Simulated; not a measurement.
The gradient vanishes at this geometry of methyl formate.

```xyz
8

C     -1.0267    -0.1844     0.0742
O      0.2890    -0.7159     0.1151
C      1.2753     0.2185     0.1667
O      1.3038     1.1173    -0.8314
H     -1.2163     0.3346    -0.8701
H     -1.7024    -1.0335     0.1612
H     -1.1894     0.5049     0.9079
H      2.2667    -0.2416     0.2765
```
Charge 0, spin multiplicity 3.

**Question.** Is this stationary point a minimum or a saddle point for PBE0/def2-TZVP, unrestricted as run? Give the evidence from the Hessian.

**Answer.** Minimum. Modes (cm⁻¹): 123, 170, 305, 448, 849, 968 (the lowest ones). At this level the state lies 97.4 kcal/mol above the end found at multiplicity 1. At this point <S²> = 2.01.
